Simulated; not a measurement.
Input for the program: R-CCSD(T)/aug-cc-pVDZ on C2H2 (SMILES C#C) with ghost functions.

Input:
```yaml
crystal:
  periodic: [false, false, false]
  atoms:
    - {symbol: C, position_ang: [0.02561728, 0.01260885, 3.34210437]}
    - {symbol: C, position_ang: [0.04093513, 0.02087484, 4.53947933]}
    - {symbol: H, position_ang: [0.01305000, 0.00393898, 2.27684715]}
    - {symbol: H, position_ang: [0.05352160, 0.02957627, 5.60192430]}
basis:
  gaussian:
    orbitals: aug-cc-pVDZ
    ghost_atoms:
      - {symbol: C, position_ang: [-0.38780770, -0.56419932, -0.41899659]}
      - {symbol: C, position_ang: [0.34346237, 0.54122439, -0.43295338]}
      - {symbol: H, position_ang: [0.06642078, -1.54771501, -0.42256377]}
      - {symbol: H, position_ang: [-1.47053193, -0.53076805, -0.40563144]}
      - {symbol: H, position_ang: [-0.11074857, 1.52474235, -0.43176067]}
      - {symbol: H, position_ang: [1.42618238, 0.50773441, -0.44873624]}
magnetization: {spin_polarized: false}
correlation: {method: ccsd_t, electrons: outside_noble_gas}
scf: {lower_state_search: off}
```

The log:

```
WARN dft: RAYON_NUM_THREADS=1 ignored (pool sized by the plan → 1); use --threads N
Functional definition: HF
these checks for a lower state are left out or cut short: stability, starts, cluster_reference, orbital_swaps, neighbouring_geometries, increment
integrals: 0.34 GiB planned
1235 factors; integrals over basis functions are off by at most 1.1e-3 eV
mean field: 0.28 GiB planned
mean field evaluation 1: about -2089.0912 eV, gradient 2.3e1 eV
mean field evaluation 2: about -2089.0915 eV, gradient 2.3e1 eV
mean field evaluation 4: about -2090.6117 eV, gradient 1.6e0 eV
mean field evaluation 8: about -2090.6216 eV, gradient 3.8e-5 eV
mean field -2090.62160039 eV, -76.8289267402 hartree, gradient 9.2e-7 eV, S^2 0.000000; 0 other end points of the search recorded, 0 dependent functions left out
2 core orbitals not correlated
reference -2090.62160039 eV, -76.8289267402 hartree; 5, 5 occupied and 139, 139 virtual orbitals, 1235 factors
second order -7.13969891 eV of doubles, -0.00000000 eV of singles
coupled cluster: 0.96 GiB planned
cycle   1  -7.28776978 eV  change   -1.5e-1 eV  update   6.5e-2
cycle   2  -7.51933943 eV  change   -2.3e-1 eV  update   2.2e-2
cycle   3  -7.57428542 eV  change   -5.5e-2 eV  update   1.0e-2
cycle   4  -7.57998326 eV  change   -5.7e-3 eV  update   3.2e-3
cycle   5  -7.58120159 eV  change   -1.2e-3 eV  update   7.6e-4
cycle   6  -7.58129437 eV  change   -9.3e-5 eV  update   2.0e-4
cycle   7  -7.58135125 eV  change   -5.7e-5 eV  update   5.3e-5
cycle   8  -7.58137962 eV  change   -2.8e-5 eV  update   1.9e-5
cycle   9  -7.58137808 eV  change    1.5e-6 eV  update   5.3e-6
perturbative correction -0.33090093 eV, -0.0121603849 hartree
Total energy: -2098.53387940 eV, -77.1196976307 hartree
Checks for a lower state left out: stability, starts, cluster_reference, orbital_swaps, neighbouring_geometries, increment
```

The run converged.

Cost: very roughly 13 core-seconds.
